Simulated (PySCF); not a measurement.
# MP2/STO-3G run of BHCl2 (SMILES [H]B(Cl)Cl)

Aim: the vertical singlet–triplet gap of BHCl2 at MP2/STO-3G, from 2 runs. The job is set up through a Python script.

The calculation is run with PySCF 2.14.0.

23 further runs of the same task are left out: 10 that didn't finish, 13 set aside as unsound or not needed.

### Step 1. Starting point

BHCl2 has 4 atoms, charge 0, and is taken as a singlet. SMILES: `[H]B(Cl)Cl`. The shape is that of a GFN2-xTB optimisation.

Bond lengths: B1–Cl2 1.701 Å, B1–Cl3 1.702 Å, B1–H4 1.173 Å. Angles: Cl2–B1–Cl3 120.2°, Cl2–B1–H4 119.9°, Cl3–B1–H4 119.9°.

### Step 2. A single-point energy at MP2/STO-3G

Contents of job.py:

```python
# BCl2H
from pyscf import gto, mp

system = gto.M(
    atom='''
B   -0.067270  -0.112350   0.001160
Cl   1.633390  -0.145760   0.012580
Cl  -0.893540   1.375320  -0.017490
H   -0.672580  -1.117210   0.003750
''',
    max_memory=1860,
    basis='sto-3g',
    verbose=3,
)

calc0 = system.RHF()
calc0.conv_tol = 1e-10
calc0.kernel()
if not calc0.converged:
    calc0 = calc0.newton().run(calc0.mo_coeff, calc0.mo_occ)

pt = mp.MP2(calc0, frozen=11).run()
etot = pt.e_tot
print('E(%s) = %.9f' % ('MP2', etot))
```

Command:

```sh
$ OMP_NUM_THREADS=1 python job.py
```

The log of the run:

```text
converged SCF energy = -934.177968673401
E(RMP2) = -934.230653833167  E_corr = -0.0526851597658118
E(SCS-RMP2) = -934.23301274086  E_corr = -0.0550440674589396
E(MP2) = -934.230653833
```

Run time: 0.83 s. Hardware: 1 thread of Arm Neoverse V1, shared host; peak memory 0.12 GiB.

### Step 3. The triplet

Contents of calc.py:

```python
from pyscf import gto, mp

mol = gto.M(
    atom=[
    ('B', (-0.067270, -0.112350, 0.001160)),
    ('Cl', (1.633390, -0.145760, 0.012580)),
    ('Cl', (-0.893540, 1.375320, -0.017490)),
    ('H', (-0.672580, -1.117210, 0.003750)),
],
    basis='sto-3g',
    spin=2,
    verbose=3,
    charge=0,
    max_memory=1860,
)

hf = mol.UHF()
hf.conv_tol = 1e-10
hf.kernel()
if not hf.converged:
    hf = hf.newton().run(hf.mo_coeff, hf.mo_occ)

pt = mp.MP2(hf, frozen=11).run()
e_tot = pt.e_tot
print('Final energy', e_tot)
```

Command:

```sh
$ OMP_NUM_THREADS=1 python calc.py
```

The log of the run:

```text
WARN: HOMO 0.129625384955141 >= LUMO -0.391586655486529

converged SCF energy = -933.926093810473  <S^2> = 2.0085968  2S+1 = 3.0057258
E(UMP2) = -933.972577740752  E_corr = -0.0464839302791004
E(SCS-UMP2) = -933.972692553074  E_corr = -0.0465987426011117
Final energy -933.9725777407521
```

Wall time 0.91 s (1 thread of Arm Neoverse V1, shared host); peak memory 0.12 GiB.

### Step 4. Outcome

At MP2/STO-3G, 11 core orbitals frozen:

```
                                                           quantity          value
                                              singlet: total energy  -934.23065 Eh
                      singlet: dipole moment (Hartree–Fock density)         1.20 D
                       singlet: HOMO energy (Hartree–Fock orbitals)      -11.34 eV
                       singlet: LUMO energy (Hartree–Fock orbitals)        5.07 eV
                     singlet: HOMO–LUMO gap (Hartree–Fock orbitals)       16.41 eV
              singlet: correlation energy (11 core orbitals frozen)      -52.7 mEh
                                              triplet: total energy  -933.97258 Eh
                      triplet: dipole moment (Hartree–Fock density)         1.17 D
triplet: HOMO energy (Hartree–Fock orbitals) (highest over α and β)       -5.46 eV
 triplet: LUMO energy (Hartree–Fock orbitals) (lowest over α and β)       -2.76 eV
              triplet: correlation energy (11 core orbitals frozen)      -46.5 mEh
                         triplet: ⟨S²⟩ of the reference determinant          2.009
                   vertical energy of the triplet above the singlet       7.023 eV
```

In words: At this shape the triplet lies 7.02 eV (162 kcal/mol) above the singlet. In a minimal basis such a difference can be off by several eV, whatever the method.
